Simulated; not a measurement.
Band gap of A-type hexagonal La2O3 at several levels of theory

No measured gap is used here.

```
level (code)                                   value (eV)  cell (Å³/atom)
----------------------------------------  ---------------  --------------
LDA+SOC                          3.69 (indirect)           16.43
BLYP                                        3.86           17.33
PBE+SOC                          3.82 (indirect)           16.64
PBE-D3(BJ)                                  3.85           16.26
PBE-D4                                      3.85           16.24
rVV10                                       3.73           16.82
r²SCAN-D4                                   4.23           16.30
r²SCAN+rVV10                                4.17           16.24
dielectric-dependent PBE hybrid             5.65           16.43
PBE0+SOC                         5.99 (indirect)           16.43
r²SCAN0                                     6.24           16.43
Hartree–Fock                               13.04           16.43
```

Computed values are for a static lattice. Spin–orbit coupling is included only where a level's name says +SOC; with heavier elements it mostly lowers gaps and can invert bands.  The dielectric-dependent PBE hybrid took an exact-exchange fraction of 0.209 (1/ε∞ as computed). Values are at the level's own relaxed cell; LDA+SOC at the measured cell (atoms relaxed with PBEsol); dielectric-dependent PBE hybrid at the measured cell (atoms relaxed with PBEsol); PBE0+SOC at the measured cell (atoms relaxed with PBEsol); r²SCAN0 at the measured cell (atoms relaxed with PBEsol); Hartree–Fock at the measured cell (atoms relaxed with PBEsol). Cutoffs and k meshes differ between the levels. The program's density-functional and Hartree–Fock values are scalar-relativistic unless marked +SOC, with PAW data made under PBE.

The program is a first-principles code.
